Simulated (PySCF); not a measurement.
From one molecule to another.

First species: C5H7O3PSi.
InChI=1S/C5H7O3PSi/c1-7-4(6)5-8-3(10)2-9-5/h2H,1,10H3

Second species: C₃H₄.
Atom-mapped SMILES: `[CH:1]1=[CH:2][CH2:3]1` (hydrogens: H4 on C1; H5 on C2; H6, H7 on C3)

Levels: PBE0/pcSseg-1 for dipole moment, HOMO energy, LUMO energy and HOMO–LUMO gap; GFN2-xTB for rotational constant A and rotational constant C. Geometries: GFN2-xTB. Each species is one conformer at its optimised geometry, gas phase, non-relativistic unless stated; the electronic structure was computed with PySCF and density fitting.

The conformers computed, where there is a choice (atom-mapped SMILES and torsion angles):
- `[CH3:1][O:2][C:3](=[O:4])[c:5]1[o:6][c:7]([SiH3:8])[cH:9][p:10]1`: C1–O2–C3–O4 -1°, O2–C3–C5–O6 180°

Values for the first species:

- Dipole moment: 1.78 D
- HOMO energy: -7.26 eV
- LUMO energy: -2.10 eV
- HOMO–LUMO gap: 5.16 eV
- Rotational constant A: 2.260 GHz
- Rotational constant C: 0.444 GHz

Task: Estimate the same properties for the second species, and the change in each.

Result: 
```tsv
property	first	second	second less first
dipole moment	1.78 D	0.47 D	-1.31 D
HOMO energy	-7.26 eV	-7.23 eV	+0.03 eV
LUMO energy	-2.10 eV	0.14 eV	+2.24 eV
HOMO–LUMO gap	5.16 eV	7.37 eV	+2.21 eV
rotational constant A	2.260 GHz	30.143 GHz	+27.883 GHz
rotational constant C	0.444 GHz	13.995 GHz	+13.551 GHz
```

On the first: In atomic units the dipole is 0.70 e·bohr (1 au = 2.5417 D). GFN2-xTB frequencies show an imaginary mode (30i cm⁻¹), so this geometry is no minimum at that level.

On the second: The dipole matches unit charges of opposite sign 0.10 Å apart (1 e·Å = 4.8032 D). A dipole of 0.47 D is allowed in C2v, and pure rotational transitions are dipole-allowed.

Time and hardware: of two timed runs behind this (PBE0/pcSseg-1 NMR shielding; inputs of 7 to 17 atoms), the shorter took 2.4 s of wall time and the longer 48 s, on one thread of Arm Neoverse V1 (where recorded). Some hosts were shared with other jobs.
